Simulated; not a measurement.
Stretching the Si1–H2 bond in SiH (multiplicity 2 held). Energies count from the point at 1.530 Å.


U- levels take the lowest unrestricted solution at each point, which mixes spins at long bonds. Active spaces are followed from rest. Full CI gives the lowest state of the spin. Levels need not reach the same state.

Correlated levels freeze the cores.

Programs: an electronic-structure code (Gaussian basis) for Hartree–Fock, density functionals and correlated methods. Each number belongs to the level named beside it.

Problem. Predict the energy at R = 6.118 Å from U-r2SCAN/cc-pV(T+d)Z.

Solution. 3.13 eV

Doubts at one or more of the structures used: a spin-contaminated determinant (U-r2SCAN/cc-pV(T+d)Z).

The program is a first-principles code.
